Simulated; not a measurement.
System: rock-salt SnTe (cubic form, which distorts at low temperature). Method: PBE-D4 (PAW). An interatomic distance lies near a switch of the D4 dispersion term, which can shift the equilibrium volume.

Numerical settings: plane-wave cutoff 520 eV, 10×10×10 k mesh, Fermi–Dirac smearing 0.01 eV, scalar-relativistic PAW data made under PBE.

The cell is scaled about its equilibrium volume:

```tsv
V (Å³/atom)	P (GPa)	direct gap at Γ (eV)
29.461	3.28	5.792
30.088	2.06	5.688
30.715	0.97	5.587
31.342	0.00	5.488
31.968	-0.86	5.391
32.595	-1.59	5.296
33.222	-2.16	5.203
```

The fundamental gap (0.09 eV at the equilibrium volume, with added k points) lies elsewhere than Γ–Γ.

Note: symmetry holds this phase in the static calculation, where it need not be a minimum.

Spin–orbit coupling is not included; it can close the smallest gap of 0.09 eV.
